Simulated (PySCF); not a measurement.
Worked example for pyrrolidine: proton affinity at atom N4

Structure: `C1CCNC1` (C4H9N). Coordinates in Å; atoms count from 1 in this order:
```
C    -0.2172   -1.1507    0.1406
C     1.1158   -0.3727    0.0893
C     0.6801    1.1078    0.0174
N    -0.6800    1.1256   -0.4959
C    -1.2941   -0.0445    0.1095
H    -0.3170   -1.8121   -0.7342
H    -0.3035   -1.7895    1.0325
H     1.6966   -0.6504   -0.8040
H     1.7585   -0.5729    0.9598
H     0.6757    1.5460    1.0310
H     1.3434    1.7339   -0.5974
H    -0.6538    0.9992   -1.5070
H    -2.2097   -0.3342   -0.4270
H    -1.5951    0.2136    1.1403
```

Level of theory: ωB97X-D3(BJ)/def2-TZVP single points in PySCF, grid level 2; every species was optimised with PBE0-D3(BJ)/def2-SVP. ωB97X-D3(BJ) is ωB97X-V with D3(BJ) in place of VV10. Thermal corrections: PBE0-D3(BJ)/def2-SVP frequencies, unscaled, ideal gas at 298.15 K and 1 bar, quasi-RRHO entropy.

Step: `C1CC[NH2+]C1` → `C1CCNC1` + H⁺.

| species | charge | multiplicity | E / Eh |
| --- | --- | --- | --- |
| `C1CC[NH2+]C1` | 1 | 1 | -213.151829 |
| `C1CCNC1` | 0 | 1 | -212.773556 |

Thermal terms, products less reactant: Δ(H − E) = -33.93 kJ/mol, Δ(G − E) = -65.75 kJ/mol (the bare proton has no electronic energy, H = 5/2 RT). 1 Eh = 2625.50 kJ/mol.

Problem. What are ΔE, ΔH and ΔG of this step?

Solution. ΔE = 0.378273 Eh = 993.16 kJ/mol; ΔH = 959.2 kJ/mol; ΔG = 927.4 kJ/mol, all in the gas phase at 298.15 K and 1 bar. The digits show the arithmetic; the method itself can be off by 10 kJ/mol or more.

Time and hardware: 3 timed runs behind this (inputs of 14 to 15 atoms) needed 18 s to 15 min of wall time each, on one thread of Arm Neoverse N1. The hosts were shared with other jobs.
